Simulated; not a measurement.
**LAPW volumes and bulk moduli in simple lattices**

All-electron LAPW, scalar-relativistic, no spin, Fermi–Dirac smearing 0.136 eV, k-meshes of 8 to 18 points an axis; Birch–Murnaghan fits to pressures. Some or most of these lattices are hypothetical for the element, and V0 is the minimum nearest the starting volume; lattices without a usable fit are left out; mesh and smearing are coarse, and magnetic elements are treated as non-magnetic.

```
element  lattice  functional  V0 (Å³/atom)  B0 (GPa)   B′  k-points per axis
     Fr      bcc         PBE        116.88       1.9  3.6                  8
     Fr      fcc         LDA         94.01       2.4  3.0                  8
     Fr      fcc         PBE        117.52       1.8  3.5                  8
     Fr      fcc      PBEsol        106.27       2.0  3.3                  8
     Fr       sc         LDA        107.95       2.0  2.9                  8
     Fr       sc      PBEsol        119.92       1.7  3.5                  8
```

Problem. Give V0 and B0 for bcc Fr in PBEsol.

Solution. 105.58 Å³/atom and 2.0 GPa.

Problem. Give V0 and B0 for bcc Fr in LDA.

Solution. 93.43 Å³/atom and 2.5 GPa.
